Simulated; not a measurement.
Input file:

```yaml
crystal:
  periodic: [false, false, false]
  atoms:
    - {symbol: C, position_ang: [0.000000, 0.000000, 0.000000]}
    - {symbol: Na, position_ang: [0.000000, 0.000000, 4.100000]}
basis:
  gaussian: {orbitals: cc-pVTZ}
magnetization: {spin_polarized: false, initial_magnetization: 3}
correlation: {method: ccsdt_q, electrons: outside_noble_gas}
```

```sh
$ dft run in.yaml --threads 1 --pin off --events-out ev --progress --plain --max-ram 2393MiB
```

Log:

```
671 factors; integrals over basis functions are off by at most 1.8e-7 eV
mean field evaluation 1: about -5428.8398 eV, gradient 8.6e0 eV
mean field evaluation 2: about -5428.8406 eV, gradient 8.6e0 eV
mean field evaluation 4: about -5428.2434 eV, gradient 1.2e1 eV
mean field evaluation 8: about -5429.9279 eV, gradient 5.6e-2 eV
mean field evaluation 16: about -5428.7064 eV, gradient 3.9e0 eV
mean field evaluation 32: about -5428.9872 eV, gradient 5.9e0 eV
mean field evaluation 64: about -5428.2438 eV, gradient 6.3e0 eV
mean field evaluation 96: about -5429.8456 eV, gradient 6.3e-3 eV
mean field evaluation 128: about -5429.8461 eV, gradient 2.9e-2 eV
mean field evaluation 160: about -5429.8387 eV, gradient 7.7e-1 eV
...
cycle  20  -2.76486415 eV  change   -2.0e-7 eV  update   2.5e-5
cycle  21  -2.76486479 eV  change   -6.4e-7 eV  update   2.4e-5
cycle  22  -2.76486455 eV  change    2.4e-7 eV  update   2.6e-5
cycle  23  -2.76486430 eV  change    2.4e-7 eV  update   1.9e-5
cycle  24  -2.76486378 eV  change    5.2e-7 eV  update   9.1e-6
cycle  25  -2.76486343 eV  change    3.5e-7 eV  update   1.5e-6
cycle  26  -2.76486336 eV  change    6.6e-8 eV  update   1.2e-6
cycle  27  -2.76486347 eV  change   -1.1e-7 eV  update   1.3e-6
cycle  28  -2.76486352 eV  change   -5.0e-8 eV  update   1.0e-6
cycle  29  -2.76486352 eV  change  -7.6e-10 eV  update   3.0e-7
perturbative correction -0.00286736 eV, -0.0001053736 hartree
Total energy: -5432.69465326 eV, -199.6478460946 hartree
```

For the same geometry and basis full CI lies 0.4 meV higher.

Ran on 1 thread of Arm Neoverse V1, shared host: 36 s wall, 0.36 GiB peak host memory.
